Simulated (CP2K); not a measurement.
**SiPH5O (SMILES OP[SiH3]): levels of theory compared**

Aim: a comparison of 3 runs (PDG, GFN2-xTB, GFN1-xTB) of SiPH5O. 

Program for the calculation: CP2K 2026.2.

2 further runs of the same task are left out: 2 set aside as unsound or not needed.

**1. Starting point**

SiPH5O: 8 atoms, total charge 0, spin state singlet. As SMILES, `OP[SiH3]`. The coordinates come from a GFN2-xTB relaxation. This is one conformer, not always the lowest.

Bond lengths: O1–P2 1.657 Å, P2–Si3 2.244 Å, O1–H4 0.960 Å, P2–H5 1.404 Å, Si3–H6 1.464 Å, Si3–H7 1.465 Å, Si3–H8 1.465 Å. Angles: O1–P2–Si3 95.1°, O1–P2–H5 97.4°, Si3–P2–H5 94.9°, P2–O1–H4 112.6°, P2–Si3–H6 107.1°, P2–Si3–H7 112.4°, P2–Si3–H8 106.9°, H6–Si3–H7 110.3°, H6–Si3–H8 110.9°, H7–Si3–H8 109.3°.

**2. Energy and forces at PDG (run 1)**

mol.inp

```
&GLOBAL
  PROJECT mol
  RUN_TYPE ENERGY_FORCE
  PRINT_LEVEL MEDIUM
&END GLOBAL

&FORCE_EVAL
  METHOD QS
  &DFT
    # Quickstep
    &QS
      METHOD PDG
      EPS_DEFAULT 1.0E-10
      &SE
        &COULOMB
          CUTOFF [angstrom] 50
          RC_RANGE [angstrom] 0
        &END COULOMB
        &EXCHANGE
          CUTOFF [angstrom] 50
          RC_RANGE [angstrom] 0
        &END EXCHANGE
      &END SE
    &END QS
    # isolated system
    &POISSON
      PERIODIC NONE
      POISSON_SOLVER ANALYTIC
    &END POISSON
    # self-consistent field
    &SCF
      SCF_GUESS ATOMIC
      EPS_SCF 1.0E-07
      MAX_SCF 40
      &OT
        MINIMIZER DIIS
        PRECONDITIONER FULL_ALL
      &END OT
      &OUTER_SCF
        EPS_SCF 1.0E-07
        MAX_SCF 10
      &END OUTER_SCF
    &END SCF
    &PRINT
      &MOMENTS
        PERIODIC F
        REFERENCE COM
        MAX_MOMENT 1
      &END MOMENTS
      &MO_CUBES
        NLUMO 5
        NHOMO -1
        WRITE_CUBE F
      &END MO_CUBES
      &HIRSHFELD OFF
      &END HIRSHFELD
    &END PRINT
  &END DFT
  # structure
  &SUBSYS
    &CELL
      ABC 13.4 13 13.6
      PERIODIC NONE
    &END CELL
    &COORD
      O     -1.125160     0.233630    -1.367330
      P     -0.437750     1.131880    -0.156860
      Si     0.544170    -0.613460     0.855860
      H     -1.904680     0.651610    -1.739920
      H      0.713500     1.526140    -0.857230
      H      1.460440    -0.069340     1.859650
      H      1.271910    -1.468340    -0.084890
      H     -0.522430    -1.392130     1.490720
    &END COORD
    &TOPOLOGY
      &CENTER_COORDINATES
      &END CENTER_COORDINATES
    &END TOPOLOGY
  &END SUBSYS
  # extra output
  &PRINT
    &FORCES ON
    &END FORCES
  &END PRINT
&END FORCE_EVAL
```

The run is started by

```console
$ OMP_NUM_THREADS=1 cp2k.psmp -i mol.inp -o mol.out
```

The log of the run:

```text
CP2K| version string:                                       CP2K version 2026.2
[...]
 GLOBAL| Method name                                                        CP2K
[...]
 GLOBAL| Run type                                                   ENERGY_FORCE
[...]
                             - Atoms:                                          8
[...]
                             - Spherical basis functions:                     17
[...]
 Number of electrons:                                                         20
[...]
     1 OT DIIS     0.15E+00    0.0     0.46792874       -17.1574382187 -1.72E+01
[...]
     5 OT DIIS     0.15E+00    0.0     0.00000009       -20.7818854101 -4.39E-12
  *** SCF run converged in     5 steps ***
  Core-core repulsion energy [eV]:                            851.25520781973978
  Core Hamiltonian energy [eV]:                              -865.83942069258421
  Two-electron integral energy [eV]:                        -1101.83929656873511
  Electronic energy [eV]:                                   -1416.75906897695177
  Total energy [eV]:                                         -565.50386115721199
  Atomic reference energy [eV]:                               563.70021436396996
  Heat of formation [kcal/mol]:                               -41.59308644282131
[...]
 SE_DIPOLE| Moment [Debye]         -0.92663514       0.22387381      -0.20523748
 SE_DIPOLE| Derivative [a.u.]       0.00000000       0.00000000       0.00000000
 *** WARNING in qs_scf_post_se.F:140 :: Printing of MO cube files not ***
 *** implemented for Semi-Empirical method.                           ***
 ENERGY| Total FORCE_EVAL ( QS ) energy [hartree]            -20.781885410100898
[...]
```

Wall time 0.48 s (1 thread of Arm Neoverse V2, shared host).

**3. The energy at GFN2-xTB (run 2)**

gas.inp

```
&GLOBAL
 PROJECT_NAME gas
 RUN_TYPE ENERGY
 PRINT_LEVEL MEDIUM
&END
&FORCE_EVAL
 METHOD Quickstep
 &DFT
  &QS
   METHOD XTB
   EPS_DEFAULT 1.0E-10
   &XTB
    GFN_TYPE TBLITE
    &TBLITE
     METHOD GFN2
    &END
    CHECK_ATOMIC_CHARGES F
   &END
  &END
  &POISSON
   PERIODIC NONE
   POISSON_SOLVER ANALYTIC
  &END
  &SCF
   SCF_GUESS ATOMIC
   EPS_SCF 1.0E-07
   MAX_SCF 150
   ADDED_MOS 2
   &DIAGONALIZATION
    ALGORITHM STANDARD
   &END
   &MIXING
    METHOD DIRECT_P_MIXING
    ALPHA 0.4
   &END
   &SMEAR ON
    METHOD FERMI_DIRAC
    ELECTRONIC_TEMPERATURE [K] 300
   &END
  &END
  &PRINT
   &MOMENTS
    PERIODIC F
    REFERENCE COM
    MAX_MOMENT 1
   &END
   &MO ON
    ENERGIES T
    OCCUPATION_NUMBERS T
    NDIGITS 6
    &EACH
     QS_SCF 0
    &END
    ADD_LAST NUMERIC
   &END
   &HIRSHFELD OFF
   &END
  &END
 &END
 &SUBSYS
  # box in angstrom
  &CELL
   ABC 15.4 15 15.6
   PERIODIC NONE
  &END
  &COORD
   O     -1.125160     0.233630    -1.367330
   P     -0.437750     1.131880    -0.156860
   Si     0.544170    -0.613460     0.855860
   H     -1.904680     0.651610    -1.739920
   H      0.713500     1.526140    -0.857230
   H      1.460440    -0.069340     1.859650
   H      1.271910    -1.468340    -0.084890
   H     -0.522430    -1.392130     1.490720
  &END
  &TOPOLOGY
   &CENTER_COORDINATES
   &END
  &END
 &END
&END
```

The run is started by

```console
$ OMP_NUM_THREADS=1 cp2k.psmp -i gas.inp > gas.out 2>&1
```

The log of the run:

```text
CP2K| version string:                                       CP2K version 2026.2
[...]
 GLOBAL| Method name                                                        CP2K
[...]
 GLOBAL| Run type                                                         ENERGY
[...]
                             - Atoms:                                          8
[...]
                             - Spherical basis functions:                     27
[...]
 Number of electrons:                                                         20
[...]
  *** SCF run converged in    17 steps ***
[...]
  Fermi energy:                                                -0.24447218489593
[...]
 TB_DIPOLE| Moment [Debye]          0.22839009      -0.64000746       0.80339858
 TB_DIPOLE| Derivative [a.u.]       0.00000000       0.00000000       0.00000000
[...]
 ENERGY| Total FORCE_EVAL ( QS ) energy [hartree]            -10.885401693912213
[...]
```

It took 0.24 s on 1 thread of Arm Neoverse V2, shared host.

**4. Energy and forces at GFN1-xTB (run 3)**

run.py

```python
import numpy as np
from ase import Atoms
from ase.calculators.cp2k import CP2K

atoms = Atoms(['O', 'P', 'Si', 'H', 'H', 'H', 'H', 'H'],
              positions=[(-1.125160, 0.233630, -1.367330),
                         (-0.437750, 1.131880, -0.156860),
                         (0.544170, -0.613460, 0.855860),
                         (-1.904680, 0.651610, -1.739920),
                         (0.713500, 1.526140, -0.857230),
                         (1.460440, -0.069340, 1.859650),
                         (1.271910, -1.468340, -0.084890),
                         (-0.522430, -1.392130, 1.490720)])
atoms.set_cell([13.4, 13.0, 13.6])
atoms.center()
inp = """
&FORCE_EVAL
  METHOD Quickstep
  &DFT
    ! Quickstep
    &QS
      METHOD XTB
      EPS_DEFAULT 1.0E-10
      &XTB
        GFN_TYPE 1
        CHECK_ATOMIC_CHARGES F
      &END XTB
    &END QS
    ! isolated system
    &POISSON
      PERIODIC NONE
      POISSON_SOLVER ANALYTIC
    &END POISSON
    &SCF
      SCF_GUESS ATOMIC
      EPS_SCF 1.0E-06
      MAX_SCF 100
      ADDED_MOS 4
      MAX_DIIS 8
      &DIAGONALIZATION
        ALGORITHM STANDARD
      &END DIAGONALIZATION
      &MIXING
        METHOD BROYDEN_MIXING
        ALPHA 0.2
        NBUFFER 8
      &END MIXING
      &SMEAR ON
        METHOD FERMI_DIRAC
        ELECTRONIC_TEMPERATURE [K] 300
      &END SMEAR
    &END SCF
    &PRINT
      &MOMENTS
        PERIODIC F
        REFERENCE COM
        MAX_MOMENT 1
      &END MOMENTS
      &MO ON
        ENERGIES T
        OCCUPATION_NUMBERS T
        NDIGITS 6
        &EACH
          QS_SCF 0
        &END EACH
        ADD_LAST NUMERIC
      &END MO
      &HIRSHFELD OFF
      &END HIRSHFELD
    &END PRINT
  &END DFT
  ! structure
  &SUBSYS
  &END SUBSYS
&END FORCE_EVAL
"""
cp2k = CP2K(command="cp2k.psmp -s", label="molecule", inp=inp, basis_set=None, basis_set_file=None, potential_file=None, pseudo_potential=None, xc=None, cutoff=None, max_scf=None, charge=None, uks=False,
            force_eval_method=None, print_level="LOW", poisson_solver=None, stress_tensor=False)
atoms.calc = cp2k
e = atoms.get_potential_energy()
f = atoms.get_forces()
print(f"energy = {e:.6f} eV")
print("forces (eV/angstrom):")
for s, v in zip(atoms.get_chemical_symbols(), f):
    print(f"{s:2s} {v[0]:10.5f} {v[1]:10.5f} {v[2]:10.5f}")
```

The run is started by

```console
$ OMP_NUM_THREADS=1 python run.py
```

The log of the run:

```text
energy = -324.254661 eV
forces (eV/angstrom):
O    -0.39355   -0.03163   -0.44043
P     0.18351    0.14817    0.71594
Si   -0.17609    0.44584   -0.27999
H    -0.04595   -0.19108   -0.17796
H     0.20342    0.08287   -0.16894
H    -0.05008   -0.31014   -0.00035
H    -0.02749   -0.07629    0.31539
H     0.30621   -0.06774    0.03634
```

molecule.out:

```text
CP2K| version string:                                       CP2K version 2026.2
 CP2K| Input file name                                              molecule.inp

[... 75 lines left out ...]
  Step     Update method      Time    Convergence         Total energy    Change
[... 52 lines left out ...]
  DFTB3 3rd order energy:                                       0.00055174676688
[... 6 lines left out ...]
  Total energy (extrapolated to T->0):                        -11.91614021899268
[... 5 lines left out ...]
 TB_DIPOLE| Derivative [a.u.]       0.00000000       0.00000000       0.00000000
[... 39 lines left out ...]
 -------------------------------------------------------------------------------
```

It took 0.83 s on 1 thread of Arm Neoverse V2, shared host.

**5. The series**

```csv
run,level,task,iteration cap,energy (Eh),dipole moment (D),wall time
1,PDG,gradient,40,-20.781885,0.98,0.48 s
2,GFN2-xTB,energy,150,-10.885402,1.05,0.24 s
3,GFN1-xTB,gradient,100,-11.916140,1.76,0.83 s
```

**6. Results**

| quantity | value |
| --- | --- |
| run 3: total energy | -11.91614 Eh |
| run 3: dipole moment (from atomic charges alone) | 1.76 D |
| run 3: HOMO energy | -10.63 eV |
| run 3: LUMO energy | -6.62 eV |
| run 3: HOMO–LUMO gap | 4.01 eV |
| run 3: dispersion energy | -6.18 kJ/mol |

What this shows: The dipole moment (its size) runs from 0.98 D (PDG) to 1.76 D (GFN1-xTB). Some of these are taken from atomic charges alone. Force-field and semi-empirical energies have zeros of their own, so their totals don't compare. All runs together took 1.5 s, the longest 0.83 s.
